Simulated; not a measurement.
Input file:

```yaml
crystal:
  periodic: [false, false, false]
  atoms:
    - {symbol: Al, position_ang: [-0.015433, -0.009008, 2.441006]}
    - {symbol: Al, position_ang: [-0.016266, -0.025151, -0.251447]}
    - {symbol: C, position_ang: [0.031698, 0.034159, -2.189560]}
basis:
  gaussian: {orbitals: cc-pVDZ}
magnetization: {spin_polarized: false, initial_magnetization: 2}
correlation: {method: mrci, electrons: valence}
scf: {lower_state_search: off}
output: {forces: true}
```

```sh
$ dft run in.yaml --threads 1 --pin off --events-out ev --progress --plain --max-ram 2393MiB
```

(1) One thing in this input was set wrong on purpose, beside settings that are merely unusual. What is the gravest fault, and what does the program do?

Answers

(1) A method name that the input doesn't accept. How the run ends: refused.
```
Error: YAML parse error: error: line 10 column 23: unknown variant `mrci`, expected one of mp2, rpa, ccsd, ccsd_t, bccd, bccd_t, ccsdt, ccsdt_q, ccsdt_q_b, ccsdtq, fci, sc_nevpt2, fic_nevpt4_sd, fic_mrcisd_q, fic_mrcisd_q_relaxed
  --> <input>:10:23
   |
 8 |   gaussian: {orbitals: cc-pVDZ}
 9 | magnetization: {spin_polarized: false, initial_magnetization: 2}
10 | correlation: {method: mrci, electrons: valence}
   |                       ^ unknown variant `mrci`, expected one of mp2, rpa, ccsd, ccsd_t, bccd, bccd_t, ccsdt, ccsdt_q, ccsdt_q_b, ccsdtq, fci, sc_nevpt2, fic_nevpt4_sd, fic_mrcisd_q, fic_mrcisd_q_relaxed
11 | scf: {lower_state_search: off}
12 | output: {forces: true}
   |
```

Cost: the CCSD(T)/cc-pVDZ run behind this (3 atoms in its input) lasted 0.03 s of wall time on one thread of Arm Neoverse V1. The host was shared, so the time is rough. The program was a development build.
